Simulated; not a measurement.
We consider rock-salt AgBr, described by r²SCANh (PAW).

Run with plane-wave cutoff 600 eV, 6×6×6 k mesh, no spin polarisation, scalar-relativistic PAW data made under PBE.

Computed at the level's own relaxed cell.

Hill averages of the elastic tensor: K = 44.8 GPa, G = 10.4 GPa. Volume 24.254 Å³/atom, mean atomic mass 93.886 u.

### Question
Work out the density, the sound velocities of a polycrystal and the elastic Debye temperature at this level.

### Answer
ρ = 1.66054 × 93.886/24.254 = 6.428 g/cm³. v_l = √[(K + 4G/3)/ρ] = 3.021 km/s and v_t = √(G/ρ) = 1.272 km/s. The mean follows from 3/v_m³ = 1/v_l³ + 2/v_t³: v_m = 1.438 km/s. Θ_D = (ħ/k_B) v_m (6π²/V)^(1/3) = 76.38 K Å s/km × 1.438 × 1.3466 Å⁻¹ = 148 K, counting all atoms of the cell.
